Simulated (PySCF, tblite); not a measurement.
Isomers of [C4H11P2]- (charge -1). Calculated harmonic vibrations of the isolated species, GFN2-xTB (tblite), most abundant isotopes, no scaling. Errors from tens to a few hundred cm⁻¹ against measured bands are possible. Modes of hydrogen on phosphorus can be 10 to 20 % off. One conformer each.

Electronic energies: PBE0/pcSseg-1 single points on the GFN2-xTB geometries (PySCF, gas phase).

```
       SMILES  electronic energy, lowest = 0 (kcal/mol)
CC(C)(C)[P-]P                                       0.0
 CP(C)CC[PH-]                                      18.3
    CCC[P-]CP                                      18.5
```

Task: How do GFN2-xTB zero-point energies change the relative energies?

Result: 
| SMILES | ZPE (kcal/mol) | of it from modes above 1550 cm⁻¹ | electronic (kcal/mol) | with ZPE, lowest = 0 (kcal/mol) | lowest mode (cm⁻¹) | rings |
| --- | --- | --- | --- | --- | --- | --- |
| CC(C)(C)[P-]P | 86.0 | 44.4 | 0.0 | 0.0 | 72 | 0 |
| CP(C)CC[PH-] | 85.4 | 45.2 | 18.3 | 17.7 | 88 | 0 |
| CCC[P-]CP | 85.6 | 44.2 | 18.5 | 18.1 | 43 | 0 |

The zero-point energies span 0.6 kcal/mol, from `CP(C)CC[PH-]` to `CC(C)(C)[P-]P`. The order is unchanged.

Task: And how do the electronic energies of GFN2-xTB itself compare?

Result: `CC(C)(C)[P-]P` 0.0; `CP(C)CC[PH-]` 24.4; `CCC[P-]CP` 27.0 kcal/mol, lowest = 0. Against the energies above, taken from the same isomer `CC(C)(C)[P-]P`, the largest difference is 8.5 kcal/mol.

Task: What do entropy and thermal enthalpy add at 298.15 K and 1 bar (rigid rotor, harmonic oscillator, one conformer each)?

Result: 
```json
{"SMILES": "CC(C)(C)[P-]P", "point group": "C1", "symmetry number": "1", "S (cal/(mol K))": "93.2", "H − H(0) (kcal/mol)": "6.47", "ZPE + H − H(0) − TS (kcal/mol)": "64.7"}
{"SMILES": "CP(C)CC[PH-]", "point group": "C1", "symmetry number": "1", "S (cal/(mol K))": "91.3", "H − H(0) (kcal/mol)": "6.29", "ZPE + H − H(0) − TS (kcal/mol)": "64.4"}
{"SMILES": "CCC[P-]CP", "point group": "Cs", "symmetry number": "1", "S (cal/(mol K))": "96.7", "H − H(0) (kcal/mol)": "6.52", "ZPE + H − H(0) − TS (kcal/mol)": "63.3"}
```

Wall times with 17 atoms in the input, where recorded: PBE0/pcSseg-1 NMR shielding in PySCF (3 runs), 24 to 64 s each. They ran on one thread of Arm Neoverse N1 or Arm Neoverse V1 (where recorded). Each time covers all that its run computed. Some hosts were shared, so the times are rough.
